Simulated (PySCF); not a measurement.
# HNCO (SMILES N=C=O): CCSDT/STO-6G

Aim: the energy change on altering one bond length of HNCO at CCSDT/STO-6G, from 2 runs. Input form: a Python script.

The calculation is run with PySCF 2.14.0.

6 further runs of the same task are left out: 6 set aside as unsound or not needed.

## Step 1: The molecule

HNCO has 4 atoms, charge 0, and is taken as a singlet. SMILES: `N=C=O`. Geometry: relaxed at PBE0-D4/def2-TZVP.

Bond lengths: N1–C2 1.208 Å, C2–O3 1.161 Å, N1–H4 1.004 Å. Angles: N1–C2–O3 173.0°, C2–N1–H4 125.4°.

## Step 2: A single-point energy at CCSDT/STO-6G

File calc.py:

```python
from pyscf import gto, scf, cc

mol = gto.Mole()
mol.atom = 'N 0.505000 -0.390800 -0.422600; C -0.462300 0.160800 0.046400; O -1.461800 0.645200 0.383400; H 1.419000 -0.415200 -0.007200'
mol.basis = 'sto-6g'
mol.verbose = 4
mol.charge = 0
mol.max_memory = 1860
mol.build()

hf = scf.RHF(mol)
hf.conv_tol = 1e-10
hf.kernel()
if not hf.converged:
    hf = hf.newton().run(hf.mo_coeff, hf.mo_occ)

mycc = cc.CCSDT(hf, frozen=3)
mycc.kernel()
e_tot = mycc.e_tot
print(f'total energy: {e_tot:.8f} hartree')
```

Command:

```bash
OMP_NUM_THREADS=1 python calc.py
```

The log of the run:

```text
PySCF version 2.14.0

[INPUT] num. atoms = 4
[INPUT] num. electrons = 22
[INPUT] charge = 0
[INPUT] spin (= nelec alpha-beta = 2S) = 0
[INPUT] symmetry False subgroup None
[INPUT] Mole.unit = angstrom
[INPUT] Symbol           X                Y                Z      unit          X                Y                Z       unit  Magmom
[INPUT]  1 N      0.505000000000  -0.390800000000  -0.422600000000 AA    0.954311692905  -0.738504969480  -0.798598260241 Bohr   0.0
[INPUT]  2 C     -0.462300000000   0.160800000000   0.046400000000 AA   -0.873620387386   0.303867960830   0.087683292180 Bohr   0.0
[INPUT]  3 O     -1.461800000000   0.645200000000   0.383400000000 AA   -2.762401648889   1.219251295569   0.724520996158 Bohr   0.0
[INPUT]  4 H      1.419000000000  -0.415200000000  -0.007200000000 AA    2.681521370758  -0.784614286919  -0.013606028097 Bohr   0.0

nuclear repulsion = 59.4805940974794
number of shells = 10
number of NR pGTOs = 96
number of NR cGTOs = 16
basis = sto-6g
ecp = {}

[... 41 lines left out ...]
converged SCF energy = -167.105030052604
[... 16 lines left out ...]
WARN: A large `blksize` is being used, which may cause large memory consumption
[... 12 lines left out ...]
Init t2, MP2 energy = -167.301696124381  E_corr(MP2) -0.196666071776
[... 16 lines left out ...]
RCCSDT converged
[... 3 lines left out ...]
total energy: -167.32190245 hartree
```

Run time: 1.1 s. Hardware: 1 thread of Arm Neoverse V2, shared host; peak memory 0.11 GiB.

## Step 3: The distorted shape, same level

File job.py:

```python
from pyscf import gto, scf, cc

mol = gto.M(
    atom='''
N      1.332013    -0.921555    -0.925947
C     -0.495919     0.120818    -0.039665
O     -2.762402     1.219251     0.724521
H      3.059223    -0.967664    -0.140955
''',
    verbose=3,
    unit='bohr',
    spin=0,
    basis='sto-6g',
    max_memory=1860,
)

mf = scf.RHF(mol)
mf.conv_tol = 1e-10
mf.kernel()
if not mf.converged:
    mf = mf.newton().run(mf.mo_coeff, mf.mo_occ)

mycc = cc.CCSDT(mf, frozen=3)
mycc.kernel()
e_tot = mycc.e_tot
print('E(%s) = %.9f' % ('CCSDT', e_tot))
```

Command:

```bash
OMP_NUM_THREADS=1 python job.py
```

The log of the run:

```text
converged SCF energy = -167.050972195284
_make_eris_incore_RCCSDT

WARN: A large `blksize` is being used, which may cause large memory consumption
      for storing contraction intermediates. If memory is sufficient, consider using
      `pyscf.cc.rccsdt_highm.RCCSDT` instead.

RCCSDT converged
E(RCCSDT) = -167.2997579923542   E_corr = -0.2487857970699092
E_corr(same-spin) = -0.0521435073231967
E_corr(oppo-spin) = -0.196642289746712
E(CCSDT) = -167.299757992
```

Wall time 1.1 s (1 thread of Arm Neoverse V2, shared host); peak memory 0.11 GiB.

## Step 4: What came out

Level: CCSDT/STO-6G, 3 core orbitals frozen.

| quantity | value |
| --- | --- |
| first shape: total energy | -167.32190 Eh |
| first shape: dipole moment (Hartree–Fock density) | 1.83 D |
| first shape: HOMO energy (Hartree–Fock orbitals) | -9.36 eV |
| first shape: LUMO energy (Hartree–Fock orbitals) | 7.76 eV |
| first shape: HOMO–LUMO gap (Hartree–Fock orbitals) | 17.11 eV |
| first shape: correlation energy (3 core orbitals frozen) | -216.9 mEh |
| first shape: T1 diagnostic | 0.020 |
| distorted shape: total energy | -167.29976 Eh |
| distorted shape: dipole moment (Hartree–Fock density) | 2.60 D |
| distorted shape: HOMO energy (Hartree–Fock orbitals) | -9.05 eV |
| distorted shape: LUMO energy (Hartree–Fock orbitals) | 6.19 eV |
| distorted shape: HOMO–LUMO gap (Hartree–Fock orbitals) | 15.25 eV |
| distorted shape: correlation energy (3 core orbitals frozen) | -248.8 mEh |
| distorted shape: T1 diagnostic | 0.036 |
| energy change with the C2–O3 bond stretched from 1.161 to 1.393 Å | 0.603 eV |

With the C2–O3 bond stretched from 1.161 to 1.393 Å the energy rises by 0.60 eV (58.1 kJ/mol). The first shape isn't relaxed at this level, so the change isn't measured from a minimum. The minimal basis adds a large error of its own. The T1 diagnostic (distorted shape) of 0.036 is above the customary mark for such species, so a single reference may not serve. Mulliken charges (distorted shape) of the mean-field density run from -0.39 on N1 to +0.34 on C2.
